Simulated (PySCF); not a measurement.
# [CF3]− (SMILES F[C-](F)F) at revPBE/cc-pVTZ

What is the energy change on altering one bond length of [CF3]− at revPBE/cc-pVTZ? The job is set up through a Python script.

The results are computed with PySCF 2.14.0.

### 1 The molecule

The species is [CF3]− (4 atoms), meant as a singlet with charge -1. SMILES: `F[C-](F)F`. The coordinates come from a PBE0-D4/def2-TZVPD relaxation.

Bond lengths: F1–C2 1.420 Å, C2–F3 1.420 Å, C2–F4 1.420 Å. Angles: F1–C2–F3 100.0°, F1–C2–F4 100.0°, F3–C2–F4 100.0°.

### 2 The energy at revPBE/cc-pVTZ

input.py reads:

```python
from pyscf import gto, dft

mol = gto.M(
    atom=[
    ('F', (-1.222100, 0.038800, 0.331900)),
    ('C', (-0.066700, -0.100500, -0.481500)),
    ('F', (0.670200, -1.034400, 0.293700)),
    ('F', (0.618700, 1.096100, -0.144200)),
],
    max_memory=1860,
    spin=0,
    basis='cc-pvtz',
    verbose=3,
    charge=-1,
)

calc0 = dft.RKS(mol, xc='revpbe')
calc0.conv_tol = 1e-10
calc0.grids.level = 5
calc0.kernel()
if not calc0.converged:
    calc0 = calc0.newton().run(calc0.mo_coeff, calc0.mo_occ)

e_tot = calc0.e_tot
print(f'total energy: {e_tot:.8f} hartree')
```

Launch:

```sh
$ OMP_NUM_THREADS=1 python input.py
```

Log:

```text
converged SCF energy = -337.624813338198
total energy: -337.62481334 hartree
```

It took 22 s on 1 thread of Intel Xeon at 2.70GHz, shared host; peak memory 0.65 GiB.

### 3 The distorted shape, same level

start.xyz reads:

```xyz
4

F     -1.332641     0.178892     0.215614
C     -0.177241     0.039592    -0.597786
F      0.670200    -1.034400     0.293700
F      0.508159     1.236192    -0.260486
```

calc.py reads:

```python
from pyscf import gto, dft

molecule = gto.Mole()
molecule.atom = 'start.xyz'
molecule.max_memory = 1860
molecule.basis = 'cc-pvtz'
molecule.verbose = 3
molecule.charge = -1
molecule.build()

mf = dft.RKS(molecule)
mf.xc = 'revpbe'
mf.grids.level = 5
mf.conv_tol = 1e-10
mf.kernel()
if not mf.converged:
    mf = mf.newton().run(mf.mo_coeff, mf.mo_occ)

energy = mf.e_tot
print('Final energy', energy)
```

Launch:

```sh
$ OMP_NUM_THREADS=1 python calc.py
```

Log:

```text
converged SCF energy = -337.623432209796
Final energy -337.6234322097961
```

Wall time 20 s (1 thread of Intel Xeon at 2.70GHz, shared host); peak memory 0.65 GiB.

### 4 Results

At revPBE/cc-pVTZ:

```
                                                              quantity          value
                                             first shape: total energy  -337.62481 Eh
                                              first shape: HOMO energy        2.26 eV
                                              first shape: LUMO energy        9.23 eV
    first shape: HOMO–LUMO gap (to an unbound level, set by the basis)        6.97 eV
                                         distorted shape: total energy  -337.62343 Eh
                                          distorted shape: HOMO energy        1.56 eV
                                          distorted shape: LUMO energy        7.20 eV
distorted shape: HOMO–LUMO gap (to an unbound level, set by the basis)        5.64 eV
     energy change with the C2–F3 bond stretched from 1.420 to 1.633 Å       0.038 eV
```

**Reading.** With the C2–F3 bond stretched from 1.420 to 1.633 Å the energy rises by 0.04 eV (0.9 kcal/mol). The first shape isn't relaxed at this level, so the change isn't measured from a minimum. Mulliken charges (first shape) run from -0.29 on F1 to -0.14 on C2. The HOMO (first shape) lies at positive energy, 2.26 eV, as semi-local functionals often give for anions; only total energies tell whether the electron is bound. The HOMO (distorted shape) lies at positive energy, 1.56 eV, as semi-local functionals often give for anions; only total energies tell whether the electron is bound.
